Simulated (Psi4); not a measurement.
# HNO3 (SMILES O=[N+]([O-])O) at wB97X/def2-SVPD

What is the energy change on altering one bond length of HNO3 at wB97X/def2-SVPD? The job is set up through a QCSchema input.

The calculation is run with Psi4 1.11.

## 1. The molecule

HNO3 has 5 atoms, charge 0, and is taken as a singlet. SMILES: `O=[N+]([O-])O`. Geometry: relaxed at PBE0-D4/def2-TZVP. This is one conformer, not always the lowest.

Bond lengths: O1–N2 1.186 Å, N2–O3 1.201 Å, N2–O4 1.385 Å, O4–H5 0.970 Å. Angles: O1–N2–O3 130.2°, O1–N2–O4 114.2°, O3–N2–O4 115.7°, N2–O4–H5 103.1°.

## 2. Energy and gradient at wB97X/def2-SVPD

File input.json:

```json
{
 "schema_name": "qcschema_input",
 "schema_version": 1,
 "molecule": {
  "schema_name": "qcschema_molecule",
  "schema_version": 2,
  "symbols": ["O", "N", "O", "O", "H"],
  "geometry": [2.49041337, -0.59677551, 1.41068055, 0.47827078, -0.52861309, 0.42743715, -1.12710825, -2.12397658, 0.26730176, -0.08329913, 1.76301999, -0.70668198, -1.75827678, 1.48634519, -1.39871859],
  "molecular_charge": 0,
  "molecular_multiplicity": 1,
  "fix_symmetry": "c1"
 },
 "driver": "gradient",
 "model": {
  "method": "wb97x",
  "basis": "def2-SVPD"
 },
 "keywords": {
  "puream": true,
  "e_convergence": 1e-09,
  "d_convergence": 1e-08,
  "scf_type": "pk",
  "dft_radial_points": 99,
  "dft_spherical_points": 590
 }
}
```

The run is started by

```console
$ psi4 --qcschema input.json -n 1 --memory 2200MB
```

stdout:

```text
[...]
  Running in c1 symmetry.
[...]
  Nuclear repulsion =  127.635963245308730
[...]
  Multiplicity = 1
[...]
  Nalpha       = 16
  Nbeta        = 16
[...]
    Number of basis functions: 97
[...]
   @RKS iter   1:  -280.35705181074371    1.27965e-02   9.06480e-03 DIIS/ADIIS
[...]
   @RKS iter  12:  -280.62898705860937   -1.47793e-11   7.05901e-09 DIIS
[...]
    Orbital Energies [Eh]
    ---------------------
    Doubly Occupied:
       1A    -19.324888     2A    -19.289491     3A    -19.288169
       4A    -14.740890     5A     -1.449990     6A     -1.257116
       7A     -1.226702     8A     -0.840594     9A     -0.735888
      10A     -0.723309    11A     -0.685099    12A     -0.613521
      13A     -0.505415    14A     -0.486714    15A     -0.467222
      16A     -0.450350
[...]
  @RKS Final Energy:  -280.62898705860937
   => Energetics <=
    Nuclear Repulsion Energy =            127.6359632453087301
    One-Electron Energy =                -636.5640837693758840
    Two-Electron Energy =                 251.8683559453745318
    DFT Exchange-Correlation Energy =     -23.5692224799167924
    Empirical Dispersion Energy =           0.0000000000000000
    VV10 Nonlocal Energy =                  0.0000000000000000
    Total Energy =                       -280.6289870586093684
[...]
 Multipole Moments:
 ------------------------------------------------------------------------------------
     Multipole            Electronic (a.u.)      Nuclear  (a.u.)        Total (a.u.)
 ------------------------------------------------------------------------------------
 L = 1.  Multiply by 2.5417464519 to convert [e a0] to [Debye]
 Dipole X            :          0.3949027           -1.0722097           -0.6773070
 Dipole Y            :         -0.4534183            0.9049172            0.4514989
 Dipole Z            :          0.3593664           -0.8523968           -0.4930304
 Magnitude           :                                                    0.9516696
[...]
  -Total Gradient:
     Atom            X                  Y                   Z
    ------   -----------------  -----------------  -----------------
       1       -0.001948016479     0.001848431906    -0.001615479521
       2        0.000867632226    -0.008006867269     0.003415741634
       3        0.000062402492     0.001060509030    -0.000362711866
       4        0.000452674151     0.006925921696    -0.002400189976
       5        0.000563126132    -0.001823116035     0.000959783416
[...]
```

The result, in JSON:

```text
{
 "driver": "gradient",
 "model": {
  "method": "wb97x",
  "basis": "def2-SVPD"
 },
 "success": true,
 "return_result": [-0.0019480164793726495, 0.0018484319060951306, -0.0016154795210855666, 0.0008676322258748259, -0.00800686726944455, 0.0034157416343928715, 6.240249178229851e-05, 0.0010605090296360586, -0.0003627118660016748, 0.0004526741507826504, 0.006925921696329412, -0.0024001899764884323, 0.0005631261323547632, -0.001823116035135873, 0.0009597834164091906],
 "properties": {
  "calcinfo_nbasis": 97,
  "calcinfo_nmo": 97,
  "calcinfo_nalpha": 16,
  "calcinfo_nbeta": 16,
  "calcinfo_natom": 5,
  "nuclear_repulsion_energy": 127.63596324530873,
  "return_energy": -280.62898705860937,
  "return_gradient": [-0.0019480164793726495, 0.0018484319060951306, -0.0016154795210855666, 0.0008676322258748259, -0.00800686726944455, 0.0034157416343928715, 6.240249178229851e-05, 0.0010605090296360586, -0.0003627118660016748, 0.0004526741507826504, 0.006925921696329412, -0.0024001899764884323, 0.0005631261323547632, -0.001823116035135873, 0.0009597834164091906],
  "scf_one_electron_energy": -636.5640837693759,
  "scf_two_electron_energy": 251.86835594537453,
  "scf_xc_energy": -23.569222479916792,
  "scf_dipole_moment": [-0.6773069983614279, 0.4514988974484131, -0.49303035442134735],
  "scf_total_energy": -280.62898705860937,
  "scf_total_gradient": [-0.0019480164793726495, 0.0018484319060951306, -0.0016154795210855666, 0.0008676322258748259, -0.00800686726944455, 0.0034157416343928715, 6.240249178229851e-05, 0.0010605090296360586, -0.0003627118660016748, 0.0004526741507826504, 0.006925921696329412, -0.0024001899764884323, 0.0005631261323547632, -0.001823116035135873, 0.0009597834164091906],
  "scf_iterations": 12
 }
}
```

Wall time 32 s (1 thread of Intel Xeon Platinum 8259CL at 2.50GHz (Skylake/Cascade Lake), shared host); peak memory 1.2 GiB.

## 3. The distorted shape at the same level

File job.json:

```json
{
 "schema_name": "qcschema_input",
 "schema_version": 1,
 "molecule": {
  "schema_name": "qcschema_molecule",
  "schema_version": 2,
  "symbols": ["O", "N", "O", "O", "H"],
  "geometry": [3.77471093, 0.67950961, 1.53878887, 1.76256834, 0.74767203, 0.55554547, -1.12710825, -2.12397658, 0.26730176, 1.20099843, 3.03930511, -0.57857367, -0.47397922, 2.76263031, -1.27061027],
  "molecular_charge": 0,
  "molecular_multiplicity": 1,
  "fix_symmetry": "c1"
 },
 "driver": "gradient",
 "model": {
  "method": "wb97x",
  "basis": "def2-SVPD"
 },
 "keywords": {
  "puream": true,
  "e_convergence": 1e-09,
  "d_convergence": 1e-08,
  "scf_type": "pk",
  "dft_radial_points": 99,
  "dft_spherical_points": 590,
  "scf_properties": ["MULLIKEN_CHARGES", "LOWDIN_CHARGES", "WIBERG_LOWDIN_INDICES"]
 }
}
```

The run is started by

```console
$ psi4 --qcschema job.json -n 1 --memory 2200MB
```

stdout (excerpt; [...] marks lines left out):

```text
[...]
  Running in c1 symmetry.
[...]
  Nuclear repulsion =  107.356647802432988
[...]
  Multiplicity = 1
[...]
  Nalpha       = 16
  Nbeta        = 16
[...]
    Number of basis functions: 97
[...]
   @RKS iter   1:  -279.70503828321688   -3.15362e-01   1.20592e-02 ADIIS/DIIS
[...]
   @RKS iter  19:  -280.44532301839752   -1.08002e-12   4.41951e-09 DIIS
[...]
  @RKS Final Energy:  -280.44532301839752
   => Energetics <=
    Nuclear Repulsion Energy =            107.3566478024329882
    One-Electron Energy =                -596.4505370474148549
    Two-Electron Energy =                 231.9885809976849771
    DFT Exchange-Correlation Energy =     -23.3400147711006127
    Empirical Dispersion Energy =           0.0000000000000000
    VV10 Nonlocal Energy =                  0.0000000000000000
    Total Energy =                       -280.4453230183975165
[...]
 Multipole Moments:
 ------------------------------------------------------------------------------------
     Multipole            Electronic (a.u.)      Nuclear  (a.u.)        Total (a.u.)
 ------------------------------------------------------------------------------------
 L = 1.  Multiply by 2.5417464519 to convert [e a0] to [Debye]
 Dipole X            :          0.8183778           -0.9117200           -0.0933423
 Dipole Y            :         -0.1656669            1.0644056            0.8987388
 Dipole Z            :          0.4519921           -0.8363880           -0.3843959
 Magnitude           :                                                    0.9819391
[...]
  Mulliken Charges: (a.u.)
   Center  Symbol    Alpha    Beta     Spin     Total
       1     O     4.09273  4.09273  0.00000 -0.18545
       2     N     3.30510  3.30510  0.00000  0.38979
       3     O     4.13216  4.13216  0.00000 -0.26433
[...]
  -Total Gradient:
     Atom            X                  Y                   Z
    ------   -----------------  -----------------  -----------------
       1        0.055043954033     0.000328370564     0.026072400234
       2       -0.018505097581     0.003054481447    -0.009972802478
       3       -0.033971396092    -0.037371177066    -0.002021494769
       4       -0.005702294938     0.032604861477    -0.015049394667
       5        0.003183511661     0.001435300152     0.000974838068
[...]
```

The result, in JSON:

```text
{
 "driver": "gradient",
 "model": {
  "method": "wb97x",
  "basis": "def2-SVPD"
 },
 "success": true,
 "return_result": [0.05504395403330292, 0.00032837056365182284, 0.02607240023440799, -0.01850509758133073, 0.0030544814466685333, -0.009972802477787812, -0.0339713960924973, -0.037371177065892845, -0.002021494769001679, -0.00570229493803559, 0.032604861476939945, -0.015049394666929082, 0.0031835116611687586, 0.001435300151519693, 0.000974838068469458],
 "properties": {
  "calcinfo_nbasis": 97,
  "calcinfo_nmo": 97,
  "calcinfo_nalpha": 16,
  "calcinfo_nbeta": 16,
  "calcinfo_natom": 5,
  "nuclear_repulsion_energy": 107.35664780243299,
  "return_energy": -280.4453230183975,
  "return_gradient": [0.05504395403330292, 0.00032837056365182284, 0.02607240023440799, -0.01850509758133073, 0.0030544814466685333, -0.009972802477787812, -0.0339713960924973, -0.037371177065892845, -0.002021494769001679, -0.00570229493803559, 0.032604861476939945, -0.015049394666929082, 0.0031835116611687586, 0.001435300151519693, 0.000974838068469458],
  "scf_one_electron_energy": -596.4505370474149,
  "scf_two_electron_energy": 231.98858099768498,
  "scf_xc_energy": -23.340014771100613,
  "scf_dipole_moment": [-0.09334227224513025, 0.8987387744625588, -0.3843958641849241],
  "scf_total_energy": -280.4453230183975,
  "scf_total_gradient": [0.05504395403330292, 0.00032837056365182284, 0.02607240023440799, -0.01850509758133073, 0.0030544814466685333, -0.009972802477787812, -0.0339713960924973, -0.037371177065892845, -0.002021494769001679, -0.00570229493803559, 0.032604861476939945, -0.015049394666929082, 0.0031835116611687586, 0.001435300151519693, 0.000974838068469458],
  "scf_iterations": 19
 }
}
```

Run time: 35 s. Hardware: 1 thread of Intel Xeon Platinum 8259CL at 2.50GHz (Skylake/Cascade Lake), shared host; peak memory 1.2 GiB.

## 4. Results

At wB97X/def2-SVPD:

| quantity | value |
| --- | --- |
| first shape: total energy | -280.62899 Eh |
| first shape: dipole moment | 2.42 D |
| first shape: HOMO energy | -12.25 eV |
| first shape: LUMO energy | 0.10 eV |
| first shape: HOMO–LUMO gap | 12.35 eV |
| first shape: largest force on an atom | 0.450 eV/Å |
| distorted shape: total energy | -280.44532 Eh |
| distorted shape: dipole moment | 2.50 D |
| distorted shape: HOMO energy | -11.60 eV |
| distorted shape: LUMO energy | -2.80 eV |
| distorted shape: HOMO–LUMO gap | 8.79 eV |
| distorted shape: largest force on an atom | 3.132 eV/Å |
| energy change with the N2–O3 bond stretched from 1.201 to 2.161 Å | 4.998 eV |

In words: With the N2–O3 bond stretched from 1.201 to 2.161 Å the energy rises by 5.00 eV (482 kJ/mol). The first shape isn't relaxed at this level, so the change isn't measured from a minimum. A restricted reference can't describe the breaking bond well at this length. The largest force (first shape) is 0.45 eV/Å: the shape isn't a stationary point for this species at this level. Mulliken charges (distorted shape) run from -0.26 on O3 to +0.39 on N2; in a basis this large or diffuse they mean little.
